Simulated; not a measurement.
Born–Oppenheimer molecular dynamics of AlH6N (8 atoms, charge 0, multiplicity 1). It starts at the highest image of a converged band. Of that band: Neighbouring images differ by up to 1.3 eV, so the band resolves the path poorly. A vibrational analysis at the climbing image gives one clearly imaginary mode, 1414i cm⁻¹: a first-order saddle point.

Level of theory: RKS BHLYP-D4/def2-SVP.

```
ensemble                      : NVE (velocity Verlet)
time step                     : 0.5 fs
steps asked                   : 200
starting velocities drawn for : 100 K
seed                          : 7089
```

First frame:

```xyz
8
Properties=species:S:1:pos:R:3
Al -0.017 0.079 0.182
N -0.037 0.228 2.078
H -0.828 -0.050 2.642
H 0.809 0.160 2.627
H 1.409 -0.143 -0.444
H -1.365 -0.442 -0.441
H -0.213 1.863 0.464
H -0.174 1.429 1.358
```

Problem. How far do the bonds stretch over the last three quarters of this one trajectory? (Pairs bonded in most of those frames.)

Solution. 
| bond | mean (Å) | spread (Å) | shortest | longest |
| --- | --- | --- | --- | --- |
| Al1–N2 | 1.779 | 0.075 | 1.67 | 1.89 |
| Al1–H5 | 1.577 | 0.009 | 1.56 | 1.59 |
| Al1–H6 | 1.576 | 0.009 | 1.56 | 1.59 |
| N2–H3 | 1.009 | 0.009 | 0.99 | 1.03 |
| N2–H4 | 1.008 | 0.008 | 1.00 | 1.02 |
| H7–H8 | 0.755 | 0.009 | 0.74 | 0.77 |

Mean temperature of the second half: 963 K. The conserved energy stayed within 0.047 meV per atom of its start (net change -0.0016 meV per atom), so the integration is sound. The kinetic energy rose, since the run started high on the potential surface and went downhill. It ends in pieces (AlH4N + H2), so much of that is their flight and rotation, not heat. A run of 0.1 ps of so small a system gives no equilibrium averages. The orbitals stay closed-shell, which can raise the energy where a bond breaks towards radicals; this wasn't checked here.

Time of the run: 2.5 min on 1 thread of Intel(R) Xeon(R) 6975P-C (Granite Rapids), with other jobs on the host, peak memory 0.12 GiB.
